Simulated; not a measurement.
System: antifluorite Na₂Se. Method: r²SCAN0 (PAW).

Numerical settings: plane-wave cutoff 520 eV, 6×6×6 k mesh, Fermi–Dirac smearing 0.01 eV, scalar-relativistic PAW data made under PBE.

The cell is scaled about its equilibrium volume:

```json
[
 {"V (Å³/atom)": "24.476", "P (GPa)": "1.56", "direct gap at Γ (eV)": "4.172"},
 {"V (Å³/atom)": "25.120", "P (GPa)": "0.74", "direct gap at Γ (eV)": "4.081"},
 {"V (Å³/atom)": "26.009", "P (GPa)": "-0.23", "direct gap at Γ (eV)": "3.964"},
 {"V (Å³/atom)": "26.408", "P (GPa)": "-0.62", "direct gap at Γ (eV)": "3.914"},
 {"V (Å³/atom)": "27.052", "P (GPa)": "-1.17", "direct gap at Γ (eV)": "3.837"}
]
```

A straight line through the gaps at Γ against ln V gives a volume deformation potential dE_g(Γ)/d ln V of -3.3 eV: the gap at Γ widens under compression.

Spin–orbit coupling is not included.
